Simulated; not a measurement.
**Worked example: C5H10O → [C3H7]+ + C2H3O + e⁻**

Species: C5H10O (vinyl isopropyl ether) `C=COC(C)C`, singlet; [C3H7]+ `C[CH+]C`, singlet; C2H3O (vinyloxy radical) `C=C[O]`, doublet. 

Shapes, held fixed at every level: PBE0-D4/def2-TZVP. Flexible molecules stand in one conformer, not always the lowest. Programs: an electronic-structure code. Electronic energies: no zero-point or thermal term.

At B2PLYP/def2-TZVPP; 1 Eh = 27.2114 eV:

```
species  energy (Eh)
 C5H10O  -271.616775
[C3H7]+  -118.129883
  C2H3O  -153.113068
```

Q: Work out ΔE of the reaction at this level.

A: 
1. Products less reactants: (-118.129883) + (-153.113068) − [(-271.616775)] = 0.373824 Eh = +10.17 eV.

Other levels give +8.59 (HF/def2-SVP) to +10.30 eV (wB97M-V/def2-TZVPP). No measured value is set beside it here. Spin contamination: C2H3O (⟨S²⟩ up to 0.92). Open shells run unrestricted unless RO is named. The onset seen in experiment also holds zero-point changes and kinetic shifts.

Timing: 27 timed runs behind this (inputs of 6 to 16 atoms) needed 1.6 s to 2.5 min of wall time each (median 3.2 s), on 2 threads of AMD EPYC 7R13 (where recorded), plus one NVIDIA H100 GPU for 9 of the runs. Some hosts and some GPUs were shared, so the times are rough. The program was a development build.
